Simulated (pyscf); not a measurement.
`[SH][GeH3]` + `[H]` [doublet] → `[SH][GeH2]` [doublet] + `[H][H]`, a hydrogen abstraction (doublet surface; Ge–H broken, H–H formed). Structures and frequencies: ωB97X-D3(BJ)/def2-SVP in PySCF. Energies in eV from the separated reactants.

Small-basis levels: PySCF, no dispersion term, spherical d functions. Open shells are spin-unrestricted. 

### Question
In single points HF/STO-3G puts the saddle at 0.41 eV and the reaction energy at -0.52 eV. Should these be trusted to within a few kcal/mol? Compare with ωB97M-D3(BJ)/def2-TZVP.

### Answer
ωB97M-D3(BJ)/def2-TZVP gives ΔE‡ = 0.12 eV and ΔE = -0.98 eV. HF/STO-3G lies 0.29 eV over it in the barrier and 0.46 eV over it in the reaction energy, so on this step it does not hold to within 0.13 eV. ωB97M-D3(BJ)/def2-TZVP has limits of its own. This is the saddle that the search found; another between the same sides may lie lower. The angle at the transferred H is 179°. In the def2 sets elements up to Kr have no core potential.
